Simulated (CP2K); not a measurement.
**CH6BS− (SMILES [BH3-]SC): PM3**

Aim: the energy change on altering one bond length of CH6BS− at PM3, from 2 runs. 

The calculation is run with CP2K 2026.2.

1 further run of the same task is left out (set aside as unsound or not needed).

## Step 1: The system as given

CH6BS− has 9 atoms, charge -1, and is taken as a singlet. As SMILES, `[BH3-]SC`. Geometry: relaxed at GFN2-xTB.

Bond lengths: B1–S2 1.952 Å, S2–C3 1.818 Å, B1–H4 1.211 Å, B1–H5 1.203 Å, B1–H6 1.212 Å, C3–H7 1.089 Å, C3–H8 1.090 Å, C3–H9 1.088 Å. Some angles: B1–S2–C3 97.7°, S2–B1–H4 106.9°, S2–B1–H5 106.8°, S2–B1–H6 107.0°, S2–C3–H7 109.2°, S2–C3–H8 109.3°, S2–C3–H9 109.0°, H4–B1–H5 112.0°, H4–B1–H6 111.7°, H5–B1–H6 112.0°.

## Step 2: The energy at PM3

Contents of molecule.xyz:

```xyz
9

B     -0.618650     0.654210    -1.106450
S      1.109260     0.563060    -0.203960
C      0.645970    -0.629560     1.087830
H     -0.878720    -0.466720    -1.485030
H     -0.491280     1.422310    -2.023830
H     -1.423490     1.049130    -0.291080
H     -0.177570    -0.222320     1.673300
H      0.327520    -1.560850     0.620290
H      1.506950    -0.809250     1.728930
```

Contents of molecule.inp:

```
&FORCE_EVAL
    METHOD Quickstep
    &DFT
        CHARGE -1
        &QS
            METHOD PM3
            EPS_DEFAULT 1.0E-10
            &SE
                &COULOMB
                    CUTOFF [angstrom] 50
                    RC_RANGE [angstrom] 0
                &END
                &EXCHANGE
                    CUTOFF [angstrom] 50
                    RC_RANGE [angstrom] 0
                &END
            &END
        &END
        &POISSON
            PERIODIC NONE
            POISSON_SOLVER ANALYTIC
        &END
        &SCF
            SCF_GUESS ATOMIC
            EPS_SCF 1.0E-07
            MAX_SCF 80
            ADDED_MOS 2
            &DIAGONALIZATION
                ALGORITHM STANDARD
            &END
            &MIXING
                METHOD DIRECT_P_MIXING
                ALPHA 0.4
            &END
        &END
        &PRINT
            &MOMENTS
                PERIODIC F
                REFERENCE COM
                MAX_MOMENT 1
            &END
            &MO ON
                ENERGIES T
                OCCUPATION_NUMBERS T
                NDIGITS 6
                &EACH
                    QS_SCF 0
                &END
                ADD_LAST NUMERIC
            &END
            &HIRSHFELD OFF
            &END
        &END
    &END
    &SUBSYS
        &CELL
            ABC 14.9 15 15.8
            PERIODIC NONE
        &END
        &TOPOLOGY
            COORD_FILE_NAME molecule.xyz
            COORD_FILE_FORMAT XYZ
            &CENTER_COORDINATES
            &END
        &END
    &END
&END
&GLOBAL
    PROJECT molecule
    RUN_TYPE ENERGY
    PRINT_LEVEL MEDIUM
&END
```

Run with:

```sh
$ OMP_NUM_THREADS=1 cp2k.psmp molecule.inp > molecule.out
```

Log:

```text
CP2K| version string:                                       CP2K version 2026.2
[...]
 GLOBAL| Method name                                                        CP2K
[...]
 GLOBAL| Run type                                                         ENERGY
[...]
                             - Atoms:                                          9
[...]
                             - Spherical basis functions:                     18
[...]
 Number of electrons:                                                         20
[...]
     1 P_Mix/Diag. 0.40E+00    0.0     0.74565141       -12.5589030054 -1.26E+01
[...]
    20 DIIS/Diag.  0.66E-07    0.0     0.00000005       -16.7737043392 -3.91E-14
  *** SCF run converged in    20 steps ***
  Core-core repulsion energy [eV]:                            860.23969833799276
  Core Hamiltonian energy [eV]:                              -689.04032012998130
  Two-electron integral energy [eV]:                        -1255.27017135759843
  Electronic energy [eV]:                                   -1316.67540580878040
  Total energy [eV]:                                         -456.43570747078763
  Atomic reference energy [eV]:                               454.96392973919376
  Heat of formation [kcal/mol]:                               -33.94000346640409
[...]
 SE_DIPOLE| Moment [Debye]         -1.59322506       2.09896839      -3.37221965
 SE_DIPOLE| Derivative [a.u.]       0.00000000       0.00000000       0.00000000
 ENERGY| Total FORCE_EVAL ( QS ) energy [hartree]            -16.773704339215893
[...]
```

Wall time 0.86 s (1 thread of AMD EPYC 9R45 (Zen 5), shared host); peak memory 0.19 GiB.

## Step 3: The distorted shape

Contents of molecule.xyz:

```xyz
9

B     -0.586805     0.747340    -1.059696
S      1.141105     0.656190    -0.157206
C      0.677815    -0.536430     1.134584
H     -0.846875    -0.373590    -1.438276
H     -0.459435     1.515440    -1.977076
H     -1.391645     1.142260    -0.244326
H     -0.145725    -0.129190     1.720054
H      0.327520    -1.560850     0.620290
H      1.538795    -0.716120     1.775684
```

Contents of molecule.inp:

```
&GLOBAL
 PROJECT molecule
 RUN_TYPE ENERGY
 PRINT_LEVEL MEDIUM
&END

&FORCE_EVAL
 METHOD Quickstep
 &DFT
  CHARGE -1
  MULTIPLICITY 1
  # Quickstep
  &QS
   METHOD PM3
   EPS_DEFAULT 1.0E-10
   &SE
    &COULOMB
     CUTOFF [angstrom] 50
     RC_RANGE [angstrom] 0
    &END
    &EXCHANGE
     CUTOFF [angstrom] 50
     RC_RANGE [angstrom] 0
    &END
   &END
  &END
  &POISSON
   PERIODIC NONE
   POISSON_SOLVER ANALYTIC
  &END
  # self-consistent field
  &SCF
   SCF_GUESS ATOMIC
   EPS_SCF 1.0E-07
   MAX_SCF 80
   ADDED_MOS 2
   &DIAGONALIZATION
    ALGORITHM STANDARD
   &END
   &MIXING
    METHOD DIRECT_P_MIXING
    ALPHA 0.4
   &END
  &END
  &PRINT
   &MOMENTS
    PERIODIC F
    REFERENCE COM
    MAX_MOMENT 1
   &END
   &MO ON
    ENERGIES T
    OCCUPATION_NUMBERS T
    NDIGITS 6
    &EACH
     QS_SCF 0
    &END
    ADD_LAST NUMERIC
   &END
   &HIRSHFELD OFF
   &END
  &END
 &END
 # structure
 &SUBSYS
  # vacuum box
  &CELL
   ABC [angstrom] 14.9 15.1 15.8
   PERIODIC NONE
  &END
  &TOPOLOGY
   COORD_FILE_NAME molecule.xyz
   COORD_FILE_FORMAT XYZ
   &CENTER_COORDINATES
   &END
  &END
 &END
&END
```

Run with:

```sh
$ OMP_NUM_THREADS=1 cp2k.psmp -i molecule.inp -o molecule.out
```

Log:

```text
CP2K| version string:                                       CP2K version 2026.2
[...]
 GLOBAL| Method name                                                        CP2K
[...]
 GLOBAL| Run type                                                         ENERGY
[...]
                             - Atoms:                                          9
[...]
                             - Spherical basis functions:                     18
[...]
 Number of electrons:                                                         20
[...]
     1 P_Mix/Diag. 0.40E+00    0.0     0.74528832       -12.5928401016 -1.26E+01
[...]
    19 DIIS/Diag.  0.86E-07    0.0     0.00000009       -16.7680717175 -2.98E-13
  *** SCF run converged in    19 steps ***
  Core-core repulsion energy [eV]:                            856.08659525607686
  Core Hamiltonian energy [eV]:                              -688.20412906658544
  Two-electron integral energy [eV]:                        -1248.32980445613453
  Electronic energy [eV]:                                   -1312.36903129465281
  Total energy [eV]:                                         -456.28243603857584
  Atomic reference energy [eV]:                               454.96392973919376
  Heat of formation [kcal/mol]:                               -30.40547999257989
[...]
 SE_DIPOLE| Moment [Debye]         -1.59532986       2.08270698      -3.36971742
 SE_DIPOLE| Derivative [a.u.]       0.00000000       0.00000000       0.00000000
 ENERGY| Total FORCE_EVAL ( QS ) energy [hartree]            -16.768071717478616
[...]
```

Run time: 0.86 s. Hardware: 1 thread of AMD EPYC 9R45 (Zen 5), shared host; peak memory 0.19 GiB.

## Step 4: What came out

Level: PM3.

| quantity | value |
| --- | --- |
| first shape: total energy | -16.77370 Eh |
| first shape: HOMO energy | -3.15 eV |
| first shape: LUMO energy | 6.22 eV |
| first shape: HOMO–LUMO gap | 9.37 eV |
| first shape: heat of formation | -33.9 kcal/mol |
| distorted shape: total energy | -16.76807 Eh |
| distorted shape: HOMO energy | -3.14 eV |
| distorted shape: LUMO energy | 6.23 eV |
| distorted shape: HOMO–LUMO gap | 9.37 eV |
| distorted shape: heat of formation | -30.4 kcal/mol |
| energy change with the C3–H8 bond stretched from 1.090 to 1.199 Å | 0.153 eV |

**Reading.** With the C3–H8 bond stretched from 1.090 to 1.199 Å the energy rises by 0.15 eV (14.8 kJ/mol). The first shape isn't relaxed at this level, so the change isn't measured from a minimum.
